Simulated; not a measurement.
Results of PBE (plane waves, PAW) for chalcopyrite AgAlSe₂.

Run with plane-wave cutoff 520 eV, 8×8×8 k mesh, Fermi–Dirac smearing 0.01 eV, no spin polarisation, scalar-relativistic PAW data made under PBE.

On both sides of the equilibrium volume: at 24.760 Å³/atom the pressure is 1.12 GPa and the direct gap at Γ 1.162 eV; at 25.771 Å³/atom they are -1.00 GPa and 1.050 eV. The fitted bulk modulus is 52.7 GPa.

### Question
Work out the volume deformation potential of this gap and its pressure coefficient, in two ways.

### Answer
a_V = dE_g/d ln V = (1.050 − 1.162)/ln(25.771/24.760) = -2.80 eV. Since dP = −B d ln V, dE_g/dP = −a_V/B = 53 meV/GPa. Straight from the pressures: (1.162 − 1.050)/(1.12 − (-1.00)) = 53 meV/GPa. At this level and over this range the gap at Γ widens under pressure.

Spin–orbit coupling is not included.

Note: the volume lies 6 % above that of the published cell; the bulk modulus comes from volumes at which shape and atoms were relaxed.

The program is a code for electronic structure.
